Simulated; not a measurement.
The input, for the program:

```yaml
crystal:
  periodic: [false, false, false]
  atoms:
    - {symbol: Si, position_ang: [0.000000, 0.000000, 0.000000]}
    - {symbol: P, position_ang: [0.000000, 0.000000, 2.390000]}
basis:
  gaussian: {orbitals: 6-31G}
total_charge: 1
magnetization: {spin_polarized: false, initial_magnetization: 2}
correlation: {method: bccd_t, electrons: outside_noble_gas}
```

```sh
$ dft run in.yaml --threads 1 --pin off --events-out ev --progress --plain --max-ram 2393MiB
```

Output:

```
280 factors; integrals over basis functions are off by at most 1.6e-4 eV
mean field evaluation 1: about -17121.6798 eV, gradient 1.1e1 eV
mean field evaluation 2: about -17121.6829 eV, gradient 1.1e1 eV
mean field evaluation 4: about -17122.3671 eV, gradient 2.7e0 eV
mean field evaluation 8: about -17122.4914 eV, gradient 1.9e-1 eV
mean field evaluation 16: about -17122.4501 eV, gradient 1.7e0 eV
mean field evaluation 32: about -17121.3537 eV, gradient 5.8e-5 eV
mean field evaluation 64: about -17116.5296 eV, gradient 4.8e0 eV
mean field evaluation 96: about -17095.5697 eV, gradient 5.9e1 eV
mean field evaluation 128: about -17120.2531 eV, gradient 3.4e-1 eV
mean field evaluation 160: about -17119.5971 eV, gradient 1.7e-2 eV
...
cycle   1  -2.35467058 eV  change    1.8e-2 eV  update   2.4e-2
cycle   2  -2.34668798 eV  change    8.0e-3 eV  update   4.5e-3
cycle   3  -2.34480576 eV  change    1.9e-3 eV  update   2.3e-3
cycle   4  -2.34378302 eV  change    1.0e-3 eV  update   9.9e-4
cycle   5  -2.34378602 eV  change   -3.0e-6 eV  update   5.2e-4
cycle   6  -2.34366576 eV  change    1.2e-4 eV  update   2.1e-4
cycle   7  -2.34359391 eV  change    7.2e-5 eV  update   7.0e-5
cycle   8  -2.34355860 eV  change    3.5e-5 eV  update   3.0e-5
cycle   9  -2.34354609 eV  change    1.3e-5 eV  update   1.4e-5
cycle  10  -2.34354488 eV  change    1.2e-6 eV  update   5.1e-6
perturbative correction -0.09985011 eV, -0.0036694237 hartree
Total energy: -17124.93585534 eV, -629.3297849854 hartree
```

For the same geometry and basis full CI lies 41.4 meV lower.

Ran on 1 thread of Arm Neoverse V2, shared host: 1.8 s wall, 0.07 GiB peak host memory.
